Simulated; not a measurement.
Input file:

```yaml
crystal:
  periodic: [false, false, false]
  atoms:
    - {symbol: B, position_ang: [0.114114, -0.003058, 1.476293]}
    - {symbol: Al, position_ang: [-0.050760, 0.005315, -0.752564]}
    - {symbol: H, position_ang: [0.025860, 0.977872, 2.146343]}
    - {symbol: H, position_ang: [0.108969, -1.087358, 2.164557]}
basis:
  gaussian: {orbitals: def2-mTZVP}
magnetization: {spin_polarized: true, initial_magnetization: 0}
hamiltonian: {xc: {name: B3LYP}}
correlation: {method: ccsdt, electrons: outside_noble_gas}
accuracy: high
```

```sh
$ dft run in.yaml --threads 1 --pin off --events-out ev --progress --plain --max-ram 2393MiB
```

The program prints:

```
891 factors; integrals over basis functions are off by at most 3.8e-9 eV
mean field evaluation 1: about -7299.3004 eV, gradient 2.3e1 eV
mean field evaluation 2: about -7299.3565 eV, gradient 2.3e1 eV
mean field evaluation 4: about -7303.8631 eV, gradient 1.6e0 eV
mean field evaluation 8: about -7303.9086 eV, gradient 1.9e-1 eV
mean field evaluation 16: about -7303.9100 eV, gradient 1.3e-4 eV
mean field evaluation 32: about -7303.9203 eV, gradient 6.4e-6 eV
mean field evaluation 64: about -7295.8365 eV, gradient 1.1e1 eV
mean field -7303.92031744 eV, -268.4141208908 hartree, gradient 2.5e-8 eV, S^2 0.213567; 8 other end points of the search recorded, 0 dependent functions left out
6 core orbitals not correlated: weight in the atoms' cores, before any rotation towards them, 1.000 or more for the frozen orbitals, at most 0.000 for the correlated occupied ones
reference -7283.77620681 eV, -267.6738384793 hartree; 4, 4 occupied and 37, 37 virtual orbitals, 891 factors
second order -3.03796628 eV of doubles, -0.16445780 eV of singles
cycle   1  -3.65189506 eV  change   -4.5e-1 eV  update   7.5e-2
cycle   2  -3.96832257 eV  change   -3.2e-1 eV  update   3.7e-2
cycle   3  -4.03308696 eV  change   -6.5e-2 eV  update   1.9e-2
...
cycle  34  -4.08299187 eV  change    4.7e-8 eV  update   4.5e-8
cycle  35  -4.08299187 eV  change    2.9e-9 eV  update   3.7e-8
cycle  36  -4.08299183 eV  change    3.9e-8 eV  update   2.7e-8
cycle  37  -4.08299181 eV  change    2.4e-8 eV  update   1.9e-8
cycle  38  -4.08299181 eV  change    2.1e-9 eV  update   1.1e-8
cycle  39  -4.08299181 eV  change  -7.4e-10 eV  update   7.6e-9
cycle  40  -4.08299180 eV  change    2.2e-9 eV  update   4.5e-9
cycle  41  -4.08299180 eV  change    1.4e-9 eV  update   2.4e-9
cycle  42  -4.08299180 eV  change   5.2e-10 eV  update   1.3e-9
cycle  43  -4.08299180 eV  change  -2.0e-10 eV  update  8.3e-10
Total energy: -7287.85919861 eV, -267.8238856605 hartree
```

The T1 diagnostic is 0.075.

Ran on 1 thread of Arm Neoverse V1, shared host: 52 s wall, 0.31 GiB peak host memory.
